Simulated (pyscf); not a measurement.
Optimised with ωB97X-D3(BJ)/def2-SVP in PySCF.

### Question
SbH₂• + HS–SbH₂ → H₂Sb–S–SbH₂ + H atom (H•)
Surface: doublet. Broken: H–S. Formed: S–Sb. Give ΔE‡ and ΔE from ωB97M-D3(BJ)/def2-TZVP, relative to the separated reactants.

### Answer
ΔE‡ = 152.4 kJ/mol, ΔE = +142.7 kJ/mol. Zero-point energy shifts the barrier by -9.1 kJ/mol. It is a substitution at S, with an imaginary mode of 630i cm⁻¹. On the reactant side the descent ends in a complex, 17.9 kJ/mol under the separated species and 132.2 kJ/mol under the saddle at ωB97X-D3(BJ)/def2-TZVP. At ωB97X-D3(BJ)/def2-TZVP the barrier from the zero used here is 114.3 kJ/mol. This is the saddle that the search found; another between the same sides may lie lower. The angle at the attacked S is 160°. Elements past Kr carry the def2 core potentials, without spin-orbit coupling.
